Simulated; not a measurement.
A set of related cells and their volume per atom.

Cell A: ZrO2 (P2₁/c), 12 atoms in the cell, k-point mesh 8×8×6 on the run's own vectors.
```xyz
12
Lattice="5.1893 0.0000 -0.0118 0.0000 5.2417 0.0000 -0.8918 0.0000 5.3046" Properties=species:S:1:pos:R:3 pbc="T T T"
Zr     3.0541     5.0119     4.1813
Zr     1.2433     0.2299     1.1115
Zr     0.7974     2.3910     3.7639
Zr     3.5000     2.8507     1.5290
O     -0.4215     0.9112     4.5091
O      4.7190     4.3305     0.7837
O      4.2731     3.5321     3.4361
O      0.0244     1.7096     1.8568
O      2.8265     1.3458     0.1246
O      1.4710     3.8960     5.1682
O      1.9169     3.9666     2.5159
O      2.3805     1.2751     2.7770
```

Cell B: ZrSi2 (Cmcm), 6 atoms in the cell; this is a cell whose start was taken from, or built on, an entry of a structure database, and that this text hasn't matched to a measured one, k-point mesh 10×10×10 on the run's own vectors.
```
ZrSi2
1.0
    0.00000     0.00000     3.67942
   -3.70444     0.00000     0.00000
    1.85222    -7.39655     0.00000
Zr Si
2 4
Direct
  0.75000   0.89464   0.78928
  0.25000   0.10536   0.21072
  0.25000   0.44693   0.89386
  0.75000   0.55307   0.10614
  0.75000   0.25029   0.50058
  0.25000   0.74971   0.49942
```

Cell C: HfSi2 (Cmcm), 6 atoms in the cell; this is a cell whose start was taken from, or built on, an entry of a structure database, and that this text hasn't matched to a measured one, k-point mesh 10×10×10 on the run's own vectors.
```xyz
6
Lattice="3.6822 0.0000 0.0000 0.0000 0.0000 -3.6590 -1.8411 7.2983 0.0000" Properties=species:S:1:pos:R:3 pbc="T T T"
Hf     0.0000     1.5399    -0.9147
Hf     1.8411     5.7584    -2.7442
Si     1.8411     3.6445    -0.9147
Si     0.0000     3.6538    -2.7442
Si     1.8411     0.7917    -2.7442
Si     0.0000     6.5066    -0.9147
```

Computed with an electronic-structure code (plane waves, PAW), its PAW set soft_1. Each column's cells are at rest at that level. Cells are local rest points, mostly with their start's symmetry. The meshes named are those of the closing points.

Values (Å³):

| system | PBE |
|---|---|
| A | 12.02 |
| B | 16.80 |
| C | 16.39 |

With PBE the value is lowest for A and highest for B.

The program is a code for electronic structure.
